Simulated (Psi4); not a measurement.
# AlClH3N (SMILES [NH2][AlH][Cl]): a chain of runs

We compute the energy (HF/pcseg-1), then a transition-state search (HF/pcseg-1), then the harmonic vibrations (HF/pcseg-1), then the intrinsic reaction coordinate (HF/pcseg-1) of AlClH3N. 

The calculation is run with Psi4 1.11.

### Step 1. The molecule

AlClH3N: 6 atoms, total charge 0, spin state singlet. As SMILES, `[NH2][AlH][Cl]`. The shape is that of a PBE0-D4/def2-TZVP optimisation.

Bond lengths: N1–Al2 1.756 Å, Al2–Cl3 2.098 Å, N1–H4 1.007 Å, N1–H5 1.007 Å, Al2–H6 1.570 Å. Angles: N1–Al2–Cl3 117.5°, N1–Al2–H6 121.9°, Cl3–Al2–H6 120.6°, Al2–N1–H4 124.3°, Al2–N1–H5 125.0°, H4–N1–H5 110.7°.

### Step 2. A single-point energy at HF/pcseg-1 (density fitting) (run 1)

The input, calc.dat:

```
memory 1600 MB

molecule {
  0 1
  N     -0.631100     0.250900    -0.718800
  Al     0.477600    -0.073800     0.603600
  Cl     1.413500    -1.951500     0.645600
  H     -1.134300     1.115000    -0.838800
  H     -0.852600    -0.395100    -1.458900
  H      0.769000     0.990400     1.721000
  units angstrom
  symmetry c1
}

set basis pcseg-1

energy('hf')
print_variables()
```

On the command line:

```
$ psi4 -i calc.dat -o calc.out -n 1
```

calc.out:

```text
Psi4 1.11 release

   => Loading Basis Set <=

    Name: PCSEG-1
    Role: ORBITAL
    Keyword: BASIS

         ---------------------------------------------------------
                                   SCF
                              RHF Reference
                        1 Threads,   1525 MiB Core
         ---------------------------------------------------------

  ==> Geometry <==

    Molecular point group: c1
    Full point group: C1

    Geometry (in Angstrom), charge = 0, multiplicity = 1:

[... 95 lines left out ...]
   @DF-RHF iter SAD:  -756.83489631044029   -7.56835e+02   0.00000e+00
[... 3 lines left out ...]
   @DF-RHF iter   4:  -757.65702032267598   -6.71019e-04   1.16734e-04 DIIS/ADIIS
[... 3 lines left out ...]
   @DF-RHF iter   8:  -757.65706471134297   -2.22112e-08   3.79055e-07 DIIS
[... 35 lines left out ...]
    Nuclear Repulsion Energy =            128.9619128155389092
[... 17 lines left out ...]
 Dipole X            :          2.9167540           -3.5163349           -0.5995808
[... 23 lines left out ...]
  "SCF TOTAL ENERGY"         =>    -757.657064711343
[... 2 lines left out ...]
  Array Variable Map:
  ----------------------------------------------------------------------------
  "CURRENT DIPOLE"           =>      -0.599580840990 ... -0.343623243886 1 by 3
  "SCF DIPOLE"               =>      -0.599580840990 ... -0.343623243886 1 by 3
  "SCF TOTAL ENERGIES"       =>    -756.834896310440 ... -757.657064711343 1 by 9

    Psi4 run time: 0:00:00.67
```

Run time: 1.4 s. Hardware: 1 thread of Intel Xeon 6975P-C (Granite Rapids), shared host; peak memory 0.2 GiB.

### Step 3. A transition-state search at HF/pcseg-1 (density fitting, full hess every 0) (run 2)

The input, alclh3n.xyz:

```xyz
6
AlClH3N
N     -0.631100     0.250900    -0.718800
Al     0.477600    -0.073800     0.603600
Cl     1.413500    -1.951500     0.645600
H     -0.361092     0.659096    -1.598999
H     -1.619249     0.057252    -0.705072
H      0.769000     0.990400     1.721000
```

The input, run.py:

```python
import psi4

psi4.set_memory('1600 MB')
psi4.set_num_threads(1)
psi4.core.set_output_file('run.log', False)

with open('alclh3n.xyz') as f:
    atoms = ''.join(f.readlines()[2:])
mol = psi4.geometry('0 1\n' + atoms + 'symmetry c1')

options = {'basis': 'pcseg-1', 'opt_type': 'ts', 'full_hess_every': 0, 'geom_maxiter': 40}
psi4.set_options(options)

e_tot, wfn = psi4.optimize('scf', molecule=mol, return_wfn=True)
print(f'total energy {e_tot:.8f} hartree = {e_tot * 27.211386:.5f} eV')
print(mol.to_string(dtype='xyz', units='Angstrom'))
```

On the command line:

```
$ python run.py
```

run.log:

```text
gradient() will perform analytic gradient computation.

   => Loading Basis Set <=

    Name: PCSEG-1
    Role: ORBITAL
    Keyword: BASIS

         ---------------------------------------------------------
                                   SCF
                              RHF Reference
                        1 Threads,   1525 MiB Core
         ---------------------------------------------------------

  ==> Geometry <==

    Molecular point group: c1
    Full point group: C1

    Geometry (in Angstrom), charge = 0, multiplicity = 1:

[... 99 lines left out ...]
   @DF-RHF iter   4:  -757.64169237759438   -6.24336e-04   1.11417e-04 DIIS/ADIIS
[... 147 lines left out ...]
   @DF-RHF iter   6:  -757.64173402406118   -1.87494e-06   4.46015e-06 DIIS
[... 464 lines left out ...]
                           Total Energy        Delta E     RMS |[F,P]|
[... 141 lines left out ...]
	  Convergence Criteria     1.00e-06 *    3.00e-04 *             o    1.20e-03 *             o
[... 213 lines left out ...]
	   Step    Total Energy     Delta E     Max Force     RMS Force      Max Disp      RMS Disp
[... 214 lines left out ...]
	   Step    Total Energy     Delta E     Max Force     RMS Force      Max Disp      RMS Disp
[... 236 lines left out ...]
	  Convergence Criteria     1.00e-06 *    3.00e-04 *             o    1.20e-03 *             o
[... 4 lines left out ...]
Next Geometry in Ang
	Fragment 1 (Ang)

	    N  -1.3245551210   1.1161441606  -1.0965739079
	   Al  -0.1960595164   0.7440449379   0.2260749399
	   Cl   0.7737075368  -1.1366488186   0.3153226028
	    H  -1.0557729600   1.4273219557  -2.0098497652
	    H  -2.2854133668   0.8351535543  -1.1273082151
	    H   0.1657415599   1.7242489973   1.3878669120

    Final optimized geometry and variables:
    Molecular point group: c1
    Full point group: C1

    Geometry (in Angstrom), charge = 0, multiplicity = 1:

    N           -1.324760618463     1.117242150999    -1.096133532265
    AL          -0.196133342018     0.744379445365     0.226184793973
    CL           0.773326118590    -1.136604625783     0.314836441288
    H           -1.055682144139     1.426525927013    -2.009949821819
    H           -2.285053771230     0.834460014835    -1.127578200251
    H            0.165951889748     1.724261874853     1.388172885621

[set-up sections that repeat, and orbital energies of the middle runs, are left out above]
```

Standard output:

```text
Some dependencies such as QCElemental have not yet finished migration to pydantic v2. If issues are encountered please downgrade pydantic or upgrade QCElemental as appropriate
Warning: thermodynamics relations excluded imaginary frequencies: ['277.2569i']
Warning: used thermodynamics relations inappropriate for low-frequency modes: ['218.7453' '341.8018' '475.7037' '531.8270']
	Previous geometry is closer to target in internal coordinates, so using that one.

	Best geometry has RMS(Delta(q)) = 1.62e-06

Optimizer: Optimization complete!
total energy -757.64317927 hartree = -20616.52100 eV
6
0 1 AlClH3N
N                    -1.324760618463     1.117242150999    -1.096133532265
Al                   -0.196133342018     0.744379445365     0.226184793973
Cl                    0.773326118590    -1.136604625783     0.314836441288
H                    -1.055682144139     1.426525927013    -2.009949821819
H                    -2.285053771230     0.834460014835    -1.127578200251
H                     0.165951889748     1.724261874853     1.388172885621
```

Run time: 14 s. Hardware: 1 thread of Intel Xeon 6975P-C (Granite Rapids), shared host; peak memory 0.31 GiB.

Steps, from the record of the run:

| step | energy from the first frame kept (eV) | largest force (eV/Å) |
| --- | --- | --- |
| 0 | 0.0000 | 0.7379 |
| 1 | -0.0381 | 0.0482 |
| 2 | -0.0392 | 0.0358 |
| 3 | -0.0393 | 0.0053 |
| 4 | -0.0393 | 0.0020 |

After the run. Bond lengths: N1–Al2 1.778 Å, Al2–Cl3 2.118 Å, N1–H4 1.002 Å, N1–H5 1.002 Å, Al2–H6 1.563 Å. Angles: N1–Al2–Cl3 120.5°, N1–Al2–H6 124.7°, Cl3–Al2–H6 114.8°, Al2–N1–H4 124.9°, Al2–N1–H5 124.9°, H4–N1–H5 108.4°.

### Step 4. Vibrational wavenumbers at HF/pcseg-1 (density fitting) (run 3)

The input, calc.inp:

```
memory 1600 mb

molecule {
  N
  Al 1 R2
  Cl 2 R3 1 A3
  H 1 R4 2 A4 3 D4
  H 1 R5 4 A5 2 D5
  H 2 R6 1 A6 5 D6

  R2 = 1.778019
  R3 = 2.117973
  A3 = 120.52552
  R4 = 1.001558
  A4 = 124.9438
  D4 = -81.73867
  R5 = 1.001557
  A5 = 108.42927
  D5 = -165.77385
  R6 = 1.562527
  A6 = 124.65591
  D6 = -98.26208
  symmetry c1
}

set basis pcseg-1
set reference rhf
set rotational_symmetry_number 1

e_tot = freq("hf")
print_variables()
```

On the command line:

```
$ psi4 calc.inp calc.out -n 1
```

calc.out:

```text
Psi4 1.11 release

gradient() will perform analytic gradient computation.

   => Loading Basis Set <=

    Name: PCSEG-1
    Role: ORBITAL
    Keyword: BASIS

         ---------------------------------------------------------
                                   SCF
                              RHF Reference
                        1 Threads,   1525 MiB Core
         ---------------------------------------------------------

  ==> Geometry <==

    Molecular point group: c1
    Full point group: C1

    Geometry (in Angstrom), charge = 0, multiplicity = 1:

[... 101 lines left out ...]
   @DF-RHF iter   6:  -757.64317912905619   -1.98985e-06   4.70860e-06 DIIS
[... 40 lines left out ...]
    Nuclear Repulsion Energy =            127.5690531350028039
[... 209 lines left out ...]
   @DF-RHF iter   1:  -757.52284077278375   -7.12623e-01   7.80442e-03 ADIIS/DIIS
[... 8 lines left out ...]
   @DF-RHF iter  10:  -757.64317926779290   -5.46834e-11   1.61570e-08 DIIS
[... 54 lines left out ...]
 Dipole X            :          0.0000324           -0.0000240            0.0000084
[... 314 lines left out ...]
  "SCF TOTAL ENERGY"             =>    -757.643179267796
[... 6 lines left out ...]
  Array Variable Map:
  ----------------------------------------------------------------------------
  "CURRENT DIPOLE"               =>       0.000008416267 ... -0.833399139511 1 by 3
  "CURRENT DIPOLE GRADIENT"      =>      -0.763312497968 ... -0.405764678792 18 by 3
  "CURRENT GRADIENT"             =>      -0.000000669988 ... 0.000003743784 6 by 3
  "CURRENT HESSIAN"              =>       0.694625387533 ... 0.066099301255 18 by 18
  "HF TOTAL GRADIENT"            =>      -0.000000669988 ... 0.000003743784 6 by 3
  "HF TOTAL HESSIAN"             =>       0.694625387533 ... 0.066099301255 18 by 18
  "SCF DIPOLE"                   =>       0.000008416267 ... -0.833399139511 1 by 3
  "SCF DIPOLE GRADIENT"          =>      -0.763312497968 ... -0.405764678792 18 by 3
  "SCF TOTAL ENERGIES"           =>    -756.810217686377 ... -757.643179267796 1 by 12
  "SCF TOTAL GRADIENT"           =>      -0.000000669988 ... 0.000003743784 6 by 3
  "SCF TOTAL HESSIAN"            =>       0.694625387533 ... 0.066099301255 18 by 18

    Psi4 run time: 0:00:10.81
```

The script printed:

```text
Warning: thermodynamics relations excluded imaginary frequencies: ['405.3643i']
Warning: used thermodynamics relations inappropriate for low-frequency modes: ['221.8745' '328.1907' '448.6062' '512.5313']
```

Run time: 12 s. Hardware: 1 thread of Intel Xeon 6975P-C (Granite Rapids), shared host; peak memory 0.29 GiB.

### Step 5. A reaction path at HF/pcseg-1 (density fitting, full hess every 0, irc direction backward, irc points 8, irc step size 0.3) (run 4)

The input, alclh3n.inp:

```
memory 1600 MB

molecule m {
  0 1
  N
  Al 1 1.778019
  Cl 2 2.117973 1 120.52552
  H 1 1.001558 2 124.9438 3 -81.73867
  H 1 1.001557 4 108.42927 2 -165.77385
  H 2 1.562527 1 124.65591 5 -98.26208
  symmetry c1
}

set {
  basis pcseg-1
  opt_type irc
  irc_points 8
  irc_step_size 0.3
  full_hess_every 0
  geom_maxiter 90
  irc_direction backward
  g_convergence gau_loose
}

opt("scf")
```

On the command line:

```
$ psi4 alclh3n.inp alclh3n.out -n 1
```

alclh3n.out:

```text
Psi4 1.11 release

gradient() will perform analytic gradient computation.

   => Loading Basis Set <=

    Name: PCSEG-1
    Role: ORBITAL
    Keyword: BASIS

         ---------------------------------------------------------
                                   SCF
                              RHF Reference
                        1 Threads,   1525 MiB Core
         ---------------------------------------------------------

  ==> Geometry <==

    Molecular point group: c1
    Full point group: C1

    Geometry (in Angstrom), charge = 0, multiplicity = 1:

[... 144 lines left out ...]
    Two-Electron Energy =                 417.7800050856425855
[... 790 lines left out ...]
   @DF-RHF iter   2:  -757.64345606402389   -6.03147e-08   1.21888e-06 DIIS
[... 585 lines left out ...]
	  Convergence Criteria                              o    2.50e-03 *    1.70e-03 *    1.00e-02 *    6.70e-03 *
[... 542 lines left out ...]
    Total Energy =                       -757.6471514411000499
[... 645 lines left out ...]
  @DF-RHF Final Energy:  -757.64899450899009
[... 651 lines left out ...]
   @DF-RHF iter   5:  -757.65276406056330   -7.68024e-07   1.69951e-06 DIIS
[... 606 lines left out ...]
	  Convergence Criteria                              o    2.50e-03 *    1.70e-03 *    1.00e-02 *    6.70e-03 *
[... 4 lines left out ...]
Next Geometry in Ang
	Fragment 1 (Ang)

	    N   0.0021506770   0.7974300477  -1.8671009298
	   Al   0.0012478495   0.7974655890  -0.1014470866
	   Cl   0.0024328782  -1.0408544556   0.9453703756
	    H   0.3331712676   0.0582897527  -2.4551914847
	    H  -0.4149958247   1.5116038723  -2.4315541438
	    H  -0.0991850087   2.1119910047   0.7373871544

    Final optimized geometry and variables:
    Molecular point group: c1
    Full point group: C1

    Geometry (in Angstrom), charge = 0, multiplicity = 1:

    N
    AL            1    1.765588
    CL            2    2.115572      1  119.669841
    H             1    1.000887      2  126.000078      3  -24.038779
    H             1    1.001365      4  109.471158      2 -174.545936
    H             2    1.562594      1  122.468078      5  -25.803193

    Psi4 run time: 0:00:18.70

[set-up sections that repeat, and orbital energies of the middle runs, are left out above]
```

On the terminal:

```text
Warning: thermodynamics relations excluded imaginary frequencies: ['405.3643i']
Warning: used thermodynamics relations inappropriate for low-frequency modes: ['221.8745' '328.1907' '448.6062' '512.5313']
Optimizer: Optimization complete!
```

It took 20 s on 1 thread of Intel Xeon 6975P-C (Granite Rapids), shared host; peak memory 0.31 GiB.

The path in brief:

| step | energy from the first frame kept (eV) | largest force (eV/Å) |
| --- | --- | --- |
| 0 | 0.0000 | 0.0020 |
| 1 | -0.0075 | 0.0677 |
| 2 | -0.0075 | 0.0666 |
| 3 | -0.0295 | 0.1298 |
| 4 | -0.0295 | 0.1296 |
| 5 | -0.0640 | 0.1846 |
| 6 | -0.0640 | 0.1838 |
| 7 | -0.1081 | 0.2245 |
| 8 | -0.1081 | 0.2241 |
| 9 | -0.1583 | 0.2473 |
| 10 | -0.1582 | 0.2469 |
| 11 | -0.2105 | 0.2507 |
| 12 | -0.2105 | 0.2503 |
| 13 | -0.2608 | 0.2345 |
| 14 | -0.2608 | 0.2343 |
| 15 | -0.3055 | 0.2030 |

### Step 6. Results

| quantity | value |
| --- | --- |
| run 1, HF/pcseg-1: total energy | -757.65706 Eh |
| run 1, HF/pcseg-1: dipole moment | 2.55 D |
| run 1, HF/pcseg-1: HOMO energy | -11.31 eV |
| run 1, HF/pcseg-1: LUMO energy | 1.99 eV |
| run 1, HF/pcseg-1: HOMO–LUMO gap | 13.30 eV |
| run 2, HF/pcseg-1: total energy at the end | -757.64318 Eh |
| run 2, HF/pcseg-1: dipole moment | 2.51 D |
| run 2, HF/pcseg-1: HOMO energy | -10.98 eV |
| run 2, HF/pcseg-1: LUMO energy | 1.29 eV |
| run 2, HF/pcseg-1: HOMO–LUMO gap | 12.27 eV |
| run 3, HF/pcseg-1: lowest harmonic wavenumber | 405i cm⁻¹ (imaginary) |
| run 3, HF/pcseg-1: highest harmonic wavenumber | 3851 cm⁻¹ |
| run 4, HF/pcseg-1: total energy at the end | -757.65441 Eh |
| run 4, HF/pcseg-1: dipole moment | 2.67 D |
| run 4, HF/pcseg-1: HOMO energy | -11.27 eV |
| run 4, HF/pcseg-1: LUMO energy | 1.80 eV |
| run 4, HF/pcseg-1: HOMO–LUMO gap | 13.07 eV |

**Reading.** 1 mode is imaginary (lowest 405i cm⁻¹): a first-order saddle point.
